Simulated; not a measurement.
How the band gap of rock-salt ZrC moves with the method

No measured value is used here.

```csv
level (code),value (eV),cell (Å³/atom)
LDA+SOC,0.00,12.91
RPBE,0.00,12.91
PBE-D4,0.00,12.86
r²SCAN+rVV10,0.00,13.00
B3LYP (VWN-RPA form),0.00,13.27
r²SCAN0,0.00,12.96
Hartree–Fock,[?],13.74
```

Problem. Fill in the missing entries.

Solution. 
- Hartree–Fock, value (eV): 1.74

Computed values are for a static lattice. Spin–orbit coupling is included only where a level's name says +SOC; with heavier elements it mostly lowers gaps and can invert bands. A gap of zero means that the bands touch or overlap; how far they overlap is not shown.  Values are at the level's own equilibrium cell; LDA+SOC and RPBE at a cell taken from a published first-principles study. Cutoffs and k meshes differ between the levels. The program's density-functional and Hartree–Fock values are scalar-relativistic unless marked +SOC, with PAW data made under PBE.
